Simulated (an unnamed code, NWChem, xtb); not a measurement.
**Loss of C2H4: C5H8 → C3H4 + C2H4**

Species: C5H8 (Bicyclo[2.1.0]pentane) `C1CC2CC12`, singlet; C3H4 (cyclopropene) `C1=CC1`, singlet; C2H4 (ethylene) `C=C`, singlet. This is a balance of energies; it says nothing on the path, which may need atoms to shift.

Shapes, held fixed at every level: PBE0-D4/def2-TZVP. Programs: unnamed code, NWChem 7.3.0, xtb 6.7.1. The zero-point and thermal change to 298 K, harmonic and unscaled (PBE0-D4/def2-TZVP), is -16.8 kJ/mol.

| level | kind | ΔH(298 K) (kJ/mol) | less CCSD(T)/CBS estimate |
| --- | --- | --- | --- |
| GFN0-xTB | semi-empirical | +130.6 | -49.1 |
| B3LYP/6-31G* (spherical functions) | global hybrid | +177.7 | -2.0 |
| wB97M-V/def2-TZVPP | range-separated hybrid | +189.2 | +9.5 |
| wB97X-V/def2-TZVPP | range-separated hybrid | +204.9 | +25.2 |
| B2PLYP/def2-TZVPP | double hybrid | +163.7 | -16.0 |
| MP2/def2-TZVPP | perturbation theory | +200.9 | +21.2 |
| CCSD/def2-SVP | coupled cluster or CI | +188.1 | +8.4 |
| CCSD/def2-TZVPP | coupled cluster or CI | +181.0 | +1.3 |
| CCSD(T)/CBS estimate | coupled cluster or CI | +179.7 | 0.0 |

The highest level, CCSD(T)/CBS estimate, gives ΔH(298 K) = +179.7 kJ/mol; the levels span +130.6 to +204.9. The column of differences is taken from that level and isn't an error. No measured value is set beside it here. The CBS estimate extrapolates MP2 from def2-TZVPP and def2-QZVPP and adds CCSD(T) − MP2 in the triple-zeta set, cores frozen.

Time and hardware: PBE0-D4/def2-TZVP vibrational analysis in the unnamed code (3 runs, 6 to 13 atoms), 9.5 to 95 s each on 2 to 4 threads. Each time covers all that its run computed. The hosts were shared, so the times are rough. The unnamed code was a development build.
